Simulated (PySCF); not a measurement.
Gas-phase reaction: 3 C3H7 (n-propyl) ⇌ C4H6 (cyclic) + 5 CH3

Computed with PySCF (xtb for GFN2) and rigid-rotor harmonic-oscillator thermochemistry at 1 bar. The comparison is the NASA 1993 polynomial table, which mixes measured and estimated data. † marks an energy on the PBE0/def2-TZVP geometry and frequencies; other levels use their own. MP2 freezes the core. 6-31G* has spherical d functions here. Open shells (unrestricted): C3H7 (n-propyl) (multiplicity 2), CH3 (multiplicity 2); the rest are closed-shell singlets. GFN2 has no spin-polarisation term. B3LYP is the form with VWN-RPA correlation. No R ln 2 is added for the mirror-image form of C3H7 (n-propyl). MP2 isn't extrapolated to the basis-set limit; its ΔH°(298 K) is 605.8 kJ in def2-SVP and 592.8 kJ in def2-TZVPP. The harmonic model lacks anharmonicity and excited electronic states, which grow with temperature; levels with a mode under 35 cm⁻¹ are left out. Internal rotation in C3H7 (n-propyl) is treated as a harmonic vibration of one conformer, which makes the entropy rough. The table's entry may be an old estimate for C3H7 (n-propyl), C4H6 (cyclic) (not checked at source). Warning, point group unlike the PBE0 one: C3H7 (n-propyl) (GFN2-xTB).

| level | ΔH°(298 K), kJ | minus table | ΔG°(1200 K), kJ |
|---|---|---|---|
| table | 589.7 | - | 141.2 |
| B3LYP/6-31G* | 596.1 | 6.4 | 133.8 |
| GFN2-xTB | 798.8 | 209.1 | 374.9 |
| HF/6-31G* | 457.3 | -132.4 | -35.7 |
| HF/def2-TZVP† | 427.1 | -162.6 | -23.2 |
| MP2/def2-SVP† | 605.8 | 16.1 | 155.4 |
| PBE0/def2-QZVP† | 599.1 | 9.4 | 148.8 |
